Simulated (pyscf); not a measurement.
Elementary routes open to `[Cl][GeH2]` [doublet] + `[H][H]` in the gas phase (doublet surface):
A. `[GeH3]` [doublet] + `[ClH]` (Cl–Ge, H–H broken; Ge–H, Cl–H formed)
B. `[Cl][GeH3]` + `[H]` [doublet] (H–H broken; Ge–H formed)
C. `[Cl][GeH]` [singlet] + `[H][H]` + `[H]` [doublet] (Ge–H, H–H broken; H–H formed)

Structures and frequencies: ωB97X-D3(BJ)/def2-SVP in PySCF.

Task: Rank the routes by free-energy barrier at 298 K, lowest first, for ωB97M-D3(BJ)/def2-TZVP energies (ideal gas, 1 atm, RRHO with modes under 100 cm⁻¹ raised to 100, one conformer, R ln 2 for chiral ones without a mode under 150 cm⁻¹).

Result: B (29.4 kcal/mol), A (52.5 kcal/mol), C (55.6 kcal/mol)

Route B is the fastest of these, ahead of the next by 23.0 kcal/mol. The most stable products are those of A (ΔG = +13.4 kcal/mol), whose barrier is 23.0 kcal/mol higher: the kinetic and the thermodynamic product differ. At 1200 K B is still the fastest. Only these routes are compared; each barrier is that of the saddle found, and lower ones may exist. Elements up to Kr have no core potential and no relativistic terms here.
